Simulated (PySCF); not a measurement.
**Unknowns**

PySCF 2.14.0 with density-fitted response routines calculation with spin–spin couplings from B3LYP/pcJ-1 (spin–dipole term left out of most H,H and C,H couplings), PBE0/pcSseg-1 with gauge-including orbitals and GFN2-xTB structure; in vacuum, one computed conformer, rapidly exchanging positions averaged, non-relativistic.

References, each an isolated molecule treated in the same way: TMS for ¹H (σ = 31.72 ppm), ¹³C (σ = 186.93 ppm). Multiplet labels drop J under 1 Hz and among equivalent protons, and merge close values. Unscaled 3J(H,H) run several per cent high. Where no couplings were computed, multiplicities follow the n + 1 count of equivalent neighbours, and m marks all less simple cases (inequivalent or close neighbours, rings, F or P nearby). Shifts are as computed. Against solution values, carbons near 30 ppm lie about +3 ppm off and those near 130 ppm about +5 ppm. Of 1211 compounds with measured shifts, 218 miss one by over three times the rms of a fit or turn the order of signals round; such compounds aren't used in these exercises.

Task: C$_{4}$H$_{6}$O. ¹H NMR (300 MHz, computed): δ 5.82 (m, 1H), 5.78 (m, 1H), 5.56 (m, 1H), 2.98 (m, 1H), 2.72 (m, 1H), 2.33 (m, 1H). ¹³C{¹H} NMR (computed): δ 148.9, 124.1, 52.6, 46.2. What is it?

Result: butadiene monoxide. The formula gives 2 degrees of unsaturation (1 ring in the answer). 4 carbon signals for 4 carbons: no two carbons are equivalent. Carbon types of the structure: 2 × CH, 2 × CH2, which accounts for all hydrogens. δC 148.9: alkene CH; as expected for a trigonal carbon in a double bond. δC 124.1: terminal =CH2 carbon; an sp2 carbon of a C=C bond. δH 5.82, 5.56: hydrogen on a terminal =CH2 carbon; a vinylic proton, deshielded by the sp2 carbon and the C=C anisotropy. δH 5.78: hydrogen on an alkene CH; attached to an sp2 carbon and in the plane of the double bond.

This is the structure that produced the data.

Task: C$_{4}$H$_{6}$O. ¹H NMR (400 MHz, computed): δ 9.60 (t, J = 3.8 Hz, 1H), 5.96 (m, 1H), 5.73 (m, 1H), 5.73 (m, 1H), 3.05 (m, 2H). ¹³C{¹H} NMR (computed): δ 203.1, 137.4, 129.4, 55.9. What is it?

Result: `C=CCC=O`. Rings plus π bonds: 2 (no ring in the answer). 4 carbon signals for 4 carbons: no two carbons are equivalent. Carbon types of the structure: 2 × CH, 2 × CH2, which accounts for all hydrogens. δC 203.1: aldehyde carbonyl carbon; low-lying n→π* states of the double bond to the heteroatom give a large paramagnetic term (-266 ppm). δC 137.4: alkene CH; an sp2 carbon of a C=C bond. δC 129.4: terminal =CH2 carbon; as expected for a trigonal carbon in a double bond. δH 9.60: hydrogen on an aldehyde carbonyl carbon; the formyl region, downfield of aromatic protons.

The data come from this structure; uniqueness wasn't tested.

Wall-clock times with 11 atoms in the input: B3LYP/pcJ-1 indirect spin-spin coupling, 18 s; PBE0/pcSseg-1 NMR shielding (2 runs), 11 to 25 s each. They ran on one thread (processor not recorded). This isn't a like-for-like benchmark.
